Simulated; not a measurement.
Two isomers of C4H8O: A = `C=C(C)OC`, B = `CC(C)C=O`.

Gas-phase electronic energies from the program, PBE0-D4/def2-TZVP geometries. CCSD(T)/CBS is the MP2 limit (def2-TZVPP, def2-QZVPP) plus CCSD(T) − MP2 in def2-TZVPP, frozen cores. DFT in def2-TZVPP. B3LYP here is the variant with VWN-RPA as its local correlation; programs differ in this. One conformer a species, not always the lowest.

Problem. Which is lower in electronic energy at CCSD(T)/CBS, and by how much? (Best estimate.)

Solution. The program gave: B, by 62.0 kJ/mol.

Problem. Give E(B) − E(A) in kJ/mol with PBE-D4, B3LYP-D4, BLYP-D4, LDA (SPW92), B3LYP, PBE0-D4, HF/def2-TZVPP. (Estimate.)

Solution. Computed: PBE-D4 -58.0, B3LYP-D4 -55.8, BLYP-D4 -55.3, LDA (SPW92) -43.8, B3LYP -55.2, PBE0-D4 -59.5, HF/def2-TZVPP -64.2. None reverses the order clearly.

Problem. Does the order hold for the free energy at 298.15 K (harmonic terms from PBE0-D4)? (Best estimate.)

Solution. The program gave: Yes: G(B) − G(A) = -65.1 kJ/mol, for one conformer each.

Largest T1 diagnostic: 0.012.

At CCSD(T), def2-SVP lies −17.2 kJ/mol from the extrapolated value and def2-TZVPP −2.5 kJ/mol. Leaving LDA and LC-ωPBE aside and taking each functional with its dispersion term where it has one, the values, not all of them listed here, spread over 9.2 kJ/mol, from ωB97X-V to BLYP-D4. LDA lies +13.8 kJ/mol from PBE without D4.

Wall-clock times of runs on species here (13 atoms): BLYP-D4/def2-TZVPP single point (2 runs), 1.7 to 2.1 s each; PBE0-D4/def2-TZVPP single point (2 runs), 2.1 to 2.6 s each; PBE0-D4/def2-TZVP relaxation (2 runs), 17 to 29 s each; CCSD(T)/def2-TZVPP single point (2 runs), 1.7 to 3.3 min each. They ran on 4 threads of Arm Neoverse V1 or Intel Xeon Platinum 8375C. The hosts were shared, so the times are rough. The program was a development build.
